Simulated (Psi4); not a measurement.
# C3H2O− (SMILES [O-][C]1C=C1) at 3 levels

Aim: a comparison of 3 runs (UB3LYP/6-31G*, UM06-2X/def2-SVP, UPBE0/def2-SVP) of C3H2O−. 

Program for the calculation: Psi4 1.11.

5 further runs of the same task are left out: 4 that didn't finish, 1 set aside as unsound or not needed.

## (1) The system as given

The species is C3H2O− (6 atoms), meant as a doublet with charge -1. SMILES: `[O-][C]1C=C1`. The coordinates come from a GFN2-xTB relaxation.

Bond lengths: O1–C2 1.238 Å, C2–C3 1.412 Å, C2–C4 1.410 Å, C3–C4 1.485 Å, C3–H5 1.094 Å, C4–H6 1.093 Å. Angles: O1–C2–C3 148.2°, O1–C2–C4 148.2°, C3–C2–C4 63.5°, C2–C3–C4 58.2°, C2–C4–C3 58.3°, C2–C3–H5 130.6°, C4–C3–H5 131.6°, C2–C4–H6 130.9°, C3–C4–H6 131.9°.

## (2) Energy and gradient at UB3LYP/6-31G(d) (spherical functions) (run 1)

Contents of input.json:

```json
{
  "schema_name": "qcschema_input",
  "schema_version": 1,
  "molecule": {
    "schema_name": "qcschema_molecule",
    "schema_version": 2,
    "symbols": ["O", "C", "C", "C", "H", "H"],
    "geometry": [0.78351825, -2.99243801, 2.09693459, 0.13352805, -1.27896664, 0.6430549, 0.55161106, 0.04214089, -1.63723982, -1.58457315, 0.6761818, 0.07008994, 2.17783377, 1.14946371, -2.27105396, -2.06191797, 2.40363714, 1.09821434],
    "molecular_charge": -1,
    "molecular_multiplicity": 2,
    "fix_symmetry": "c1"
  },
  "driver": "gradient",
  "model": {
    "method": "b3lyp",
    "basis": "6-31G*"
  },
  "keywords": {
    "reference": "uks",
    "puream": true,
    "e_convergence": 1e-09,
    "d_convergence": 1e-08,
    "scf_type": "pk",
    "dft_radial_points": 99,
    "dft_spherical_points": 590,
    "maxiter": 200
  }
}
```

Run with:

```console
$ psi4 --qcschema input.json -n 1 --memory 1600MB
```

stdout:

```text
[...]
  Running in c1 symmetry.
[...]
  Nuclear repulsion =   94.329176119616520
[...]
  Multiplicity = 2
[...]
  Nalpha       = 15
  Nbeta        = 14
[...]
    Number of basis functions: 60
[...]
   @UKS iter   1:  -190.30189003901779   -1.13137e-01   1.26281e-02 DIIS/ADIIS
[...]
   @UKS iter  15:  -190.60580592315006   -5.68434e-13   3.09529e-09 DIIS
[...]
   @S^2 Observed:                7.652228220E-01
[...]
    Orbital Energies [Eh]
    ---------------------
    Alpha Occupied:
       1A    -18.873965     2A    -10.019730     3A     -9.941789
       4A     -9.941633     5A     -0.767568     6A     -0.615809
       7A     -0.344630     8A     -0.295034     9A     -0.215699
      10A     -0.162018    11A     -0.159211    12A     -0.088477
      13A     -0.033977    14A      0.004542    15A      0.087829
    Alpha Virtual:
      16A      0.259639    17A      0.353240    18A      0.354045
      19A      0.432110    20A      0.457172    21A      0.493611
      22A      0.581001    23A      0.736342    24A      0.786918
      25A      0.787821    26A      0.816119    27A      0.819531
[...]
  @UKS Final Energy:  -190.60580592315006
   => Energetics <=
    Nuclear Repulsion Energy =             94.3291761196165197
    One-Electron Energy =                -452.1312414810506084
    Two-Electron Energy =                 188.1086717570797759
    DFT Exchange-Correlation Energy =     -20.9124123187957700
    Empirical Dispersion Energy =           0.0000000000000000
    VV10 Nonlocal Energy =                  0.0000000000000000
    Total Energy =                       -190.6058059231500579
[...]
 Multipole Moments:
 ------------------------------------------------------------------------------------
     Multipole            Electronic (a.u.)      Nuclear  (a.u.)        Total (a.u.)
 ------------------------------------------------------------------------------------
 L = 1.  Multiply by 2.5417464519 to convert [e a0] to [Debye]
 Dipole X            :          0.2029835            0.0253159            0.2282994
 Dipole Y            :         -2.2643675            2.6945073            0.4301398
 Dipole Z            :          1.1018749           -0.9682148            0.1336601
 Magnitude           :                                                    0.5049811
[...]
  -Total Gradient:
     Atom            X                  Y                   Z
    ------   -----------------  -----------------  -----------------
       1       -0.006749340954     0.003365987321    -0.009569617009
       2        0.004220635748     0.015858793512    -0.000646471240
       3       -0.002213605491    -0.006152691591     0.009252736623
       4        0.006954954691    -0.009026311065     0.002266837057
       5       -0.003826687506    -0.001207331308     0.001538518999
       6        0.001614330872    -0.002838710494    -0.002841535691
[...]
```

The result, in JSON:

```text
{
 "driver": "gradient",
 "model": {
  "method": "b3lyp",
  "basis": "6-31G*"
 },
 "success": true,
 "return_result": [-0.006749340953789179, 0.0033659873209255786, -0.009569617008988729, 0.004220635748051515, 0.01585879351247728, -0.0006464712401844982, -0.002213605490946846, -0.006152691590959719, 0.009252736622600566, 0.006954954690666648, -0.009026311065085835, 0.0022668370567323834, -0.0038266875062898664, -0.0012073313084499937, 0.001538518999435537, 0.0016143308716099064, -0.002838710494426494, -0.002841535690663477],
 "properties": {
  "calcinfo_nbasis": 60,
  "calcinfo_nmo": 60,
  "calcinfo_nalpha": 15,
  "calcinfo_nbeta": 14,
  "calcinfo_natom": 6,
  "nuclear_repulsion_energy": 94.32917611961652,
  "return_energy": -190.60580592315006,
  "return_gradient": [-0.006749340953789179, 0.0033659873209255786, -0.009569617008988729, 0.004220635748051515, 0.01585879351247728, -0.0006464712401844982, -0.002213605490946846, -0.006152691590959719, 0.009252736622600566, 0.006954954690666648, -0.009026311065085835, 0.0022668370567323834, -0.0038266875062898664, -0.0012073313084499937, 0.001538518999435537, 0.0016143308716099064, -0.002838710494426494, -0.002841535690663477],
  "scf_one_electron_energy": -452.1312414810506,
  "scf_two_electron_energy": 188.10867175707978,
  "scf_xc_energy": -20.91241231879577,
  "scf_dipole_moment": [0.22829940905547397, 0.4301398474524971, 0.13366005658966396],
  "scf_total_energy": -190.60580592315006,
  "scf_total_gradient": [-0.006749340953789179, 0.0033659873209255786, -0.009569617008988729, 0.004220635748051515, 0.01585879351247728, -0.0006464712401844982, -0.002213605490946846, -0.006152691590959719, 0.009252736622600566, 0.006954954690666648, -0.009026311065085835, 0.0022668370567323834, -0.0038266875062898664, -0.0012073313084499937, 0.001538518999435537, 0.0016143308716099064, -0.002838710494426494, -0.002841535690663477],
  "scf_iterations": 15
 }
}
```

Wall time 14 s (1 thread of Intel Xeon 6975P-C (Granite Rapids), shared host); peak memory 0.77 GiB.

## (3) The energy at UM06-2X/def2-SVP (run 2)

Contents of calc.py:

```python
import psi4

psi4.set_memory(1600000000)
psi4.set_num_threads(1)
psi4.set_output_file('psi4.out', False)

molecule = psi4.geometry("""
-1 2
O      0.414620    -1.583530     1.109650
C      0.070660    -0.676800     0.340290
C      0.291900     0.022300    -0.866390
C     -0.838520     0.357820     0.037090
H      1.152460     0.608270    -1.201790
H     -1.091120     1.271950     0.581150
units angstrom
symmetry c1
no_reorient
no_com
""")

options = {'basis': 'def2-SVP', 'reference': 'uks', 'puream': True, 'e_convergence': 1e-09, 'd_convergence': 1e-08, 'scf_type': 'pk', 'dft_radial_points': 99, 'dft_spherical_points': 590, 'maxiter': 200}
psi4.set_options(options)

energy_value, wavefunction = psi4.energy("m06-2x", molecule=molecule, return_wfn=True)
psi4.oeprop(wavefunction, "QUADRUPOLE", "DIPOLE", "MULLIKEN_CHARGES")
print('E =', round(energy_value, 9))
```

Run with:

```console
$ python calc.py
```

psi4.out, shortened:

```text
[...]
  Running in c1 symmetry.
[...]
  Nuclear repulsion =   94.329176077235644
[...]
  Multiplicity = 2
[...]
  Nalpha       = 15
  Nbeta        = 14
[...]
    Number of basis functions: 66
[...]
   @UKS iter   1:  -190.17990893461143   -2.73556e-01   9.63202e-03 ADIIS/DIIS
[...]
   @UKS iter  15:  -190.39619779825543   -9.09495e-13   2.41795e-09 DIIS
[...]
   @S^2 Observed:                7.641305937E-01
[...]
  @UKS Final Energy:  -190.39619779825543
   => Energetics <=
    Nuclear Repulsion Energy =             94.3291760772356440
    One-Electron Energy =                -451.5015249665734700
    Two-Electron Energy =                 179.1736863362974930
    DFT Exchange-Correlation Energy =     -12.3975352452150567
    Empirical Dispersion Energy =           0.0000000000000000
    VV10 Nonlocal Energy =                  0.0000000000000000
    Total Energy =                       -190.3961977982554288
[...]
 Multipole Moments:
 ------------------------------------------------------------------------------------
     Multipole            Electronic (a.u.)      Nuclear  (a.u.)        Total (a.u.)
 ------------------------------------------------------------------------------------
 L = 1.  Multiply by 2.5417464519 to convert [e a0] to [Debye]
 Dipole X            :         -0.7401265            0.9874575            0.2473310
 Dipole Y            :         25.1693929          -23.7502669            1.4191259
 Dipole Z            :        -10.2677334           10.0580673           -0.2096661
 Magnitude           :                                                    1.4556960
 L = 2.  Multiply by 1.3450342976 to convert [e a0^2] to [Debye ang]
 Quadrupole XX       :        -52.2232818           30.9035318          -21.3197501
 Quadrupole XY       :         30.3506207          -28.5237524            1.8268683
[...]
  Mulliken Charges: (a.u.)
   Center  Symbol    Alpha    Beta     Spin     Total
       1     O     4.19396  4.22725 -0.03330 -0.42121
       2     C     2.88368  2.92674 -0.04305  0.18958
       3     C     3.44017  2.89545  0.54472 -0.33563
       4     C     3.43924  2.89753  0.54171 -0.33677
       5     H     0.52174  0.52632 -0.00458 -0.04806
       6     H     0.52121  0.52671 -0.00550 -0.04792
   Total alpha = 15.00000, Total beta = 14.00000, Total charge = -1.00000
```

Standard output:

```text
E = -190.396197798
```

Run time: 25 s. Hardware: 1 thread of Intel Xeon 6975P-C (Granite Rapids), shared host; peak memory 0.95 GiB.

## (4) Energy and forces at UPBE0/def2-SVP (run 3)

Contents of c3h2o.xyz:

```xyz
6
C3H2O
O      0.414620    -1.583530     1.109650
C      0.070660    -0.676800     0.340290
C      0.291900     0.022300    -0.866390
C     -0.838520     0.357820     0.037090
H      1.152460     0.608270    -1.201790
H     -1.091120     1.271950     0.581150
```

Contents of calc.py:

```python
import psi4

psi4.set_memory('1600 MB')
psi4.set_num_threads(1)
psi4.set_output_file('output.dat', False)

with open('c3h2o.xyz') as f:
    atoms = ''.join(f.readlines()[2:])
m = psi4.geometry('-1 2\n' + atoms + 'symmetry c1\nno_reorient\nno_com')

psi4.set_options({
    'basis': 'def2-SVP',
    'reference': 'uks',
    'puream': True,
    'e_convergence': 1e-09,
    'd_convergence': 1e-08,
    'scf_type': 'pk',
    'dft_radial_points': 99,
    'dft_spherical_points': 590,
    'maxiter': 200,
})

energy_value = psi4.gradient('pbe0')
print('gradient / Eh bohr^-1')
print(energy_value.np.round(6))
for k, v in sorted(psi4.core.scalar_variables().items()):
    print(f'{k:45s} {v:18.10f}')
```

Run with:

```console
$ python calc.py
```

output.dat, shortened:

```text
[...]
  Running in c1 symmetry.
[...]
  Nuclear repulsion =   94.329176077235644
[...]
  Multiplicity = 2
[...]
  Nalpha       = 15
  Nbeta        = 14
[...]
    Number of basis functions: 66
[...]
   @UKS iter   1:  -189.98132468857852   -1.42425e-01   1.08506e-02 ADIIS/DIIS
[...]
   @UKS iter  14:  -190.26514217223374   -1.02887e-11   8.79105e-09 DIIS
[...]
   @S^2 Observed:                7.689746000E-01
[...]
  @UKS Final Energy:  -190.26514217223374
   => Energetics <=
    Nuclear Repulsion Energy =             94.3291760772356440
    One-Electron Energy =                -451.6013938584098355
    Two-Electron Energy =                 186.4165277702803678
    DFT Exchange-Correlation Energy =     -19.4094521613399387
    Empirical Dispersion Energy =           0.0000000000000000
    VV10 Nonlocal Energy =                  0.0000000000000000
    Total Energy =                       -190.2651421722337375
[...]
 Multipole Moments:
 ------------------------------------------------------------------------------------
     Multipole            Electronic (a.u.)      Nuclear  (a.u.)        Total (a.u.)
 ------------------------------------------------------------------------------------
 L = 1.  Multiply by 2.5417464519 to convert [e a0] to [Debye]
 Dipole X            :         -0.7422513            0.9874575            0.2452062
 Dipole Y            :         25.1444320          -23.7502669            1.3941651
 Dipole Z            :        -10.2612311           10.0580673           -0.2031638
 Magnitude           :                                                    1.4300692
[...]
  -Total Gradient:
     Atom            X                  Y                   Z
    ------   -----------------  -----------------  -----------------
       1       -0.001852488021    -0.009608972694     0.001421402956
       2        0.001145435849     0.027376744673    -0.008738738754
       3        0.003222877804    -0.004673933953     0.002412768457
       4        0.000286474149    -0.003990455415     0.005107271724
       5       -0.005976525460    -0.003177953500     0.003550141374
       6        0.003174284563    -0.005925164492    -0.003752886505
[...]
```

Standard output:

```text
gradient / Eh bohr^-1
[[-0.001852 -0.009609  0.001421]
 [ 0.001145  0.027377 -0.008739]
 [ 0.003223 -0.004674  0.002413]
 [ 0.000286 -0.00399   0.005107]
 [-0.005977 -0.003178  0.00355 ]
 [ 0.003174 -0.005925 -0.003753]]
CURRENT ENERGY                                   -190.2651421722
CURRENT REFERENCE ENERGY                         -190.2651421722
DD SOLVATION ENERGY                                 0.0000000000
DFT FUNCTIONAL TOTAL ENERGY                      -190.2651421722
DFT TOTAL ENERGY                                 -190.2651421722
DFT VV10 ENERGY                                     0.0000000000
DFT XC ENERGY                                     -19.4094521613
GRID ELECTRONS ALPHA                               15.0000000813
GRID ELECTRONS BETA                                13.9999999901
GRID ELECTRONS TOTAL                               29.0000000715
NUCLEAR REPULSION ENERGY                           94.3291760772
ONE-ELECTRON ENERGY                              -451.6013938584
PCM POLARIZATION ENERGY                             0.0000000000
PE ENERGY                                           0.0000000000
SCF ITERATION ENERGY                             -190.2651421722
SCF ITERATIONS                                     14.0000000000
SCF TOTAL ENERGY                                 -190.2651421722
TWO-ELECTRON ENERGY                               186.4165277703
XC GRID RADIAL POINTS                              99.0000000000
XC GRID SPHERICAL POINTS                          590.0000000000
XC GRID TOTAL POINTS                           332433.0000000000
```

Run time: 14 s. Hardware: 1 thread of Intel Xeon 6975P-C (Granite Rapids), shared host; peak memory 0.81 GiB.

## (5) Overview of the runs

```
run                                level      task  energy (Eh)  HOMO energy (eV)  LUMO energy (eV)   ⟨S²⟩  wall time
  1  UB3LYP/6-31G* (spherical functions)  gradient  -190.605806              2.39              5.68  0.765       14 s
  2                     UM06-2X/def2-SVP    energy  -190.396198              0.76              6.22  0.764       25 s
  3                       UPBE0/def2-SVP  gradient  -190.265142              1.73              5.58  0.769       14 s
```

## (6) Results

| quantity | value |
| --- | --- |
| run 3: total energy | -190.26514 Eh |
| run 3: HOMO energy (highest over α and β) | 1.73 eV |
| run 3: LUMO energy (lowest over α and β) | 5.58 eV |
| run 3: ⟨S²⟩ | 0.769 |
| run 3: largest force on an atom | 1.479 eV/Å |

In words: Totals of different functionals can't be ranked against each other. In runs 1, 2, 3 the HOMO lies above zero, so the outermost electron may be held by the basis alone. All runs together took 53 s, the longest 25 s.
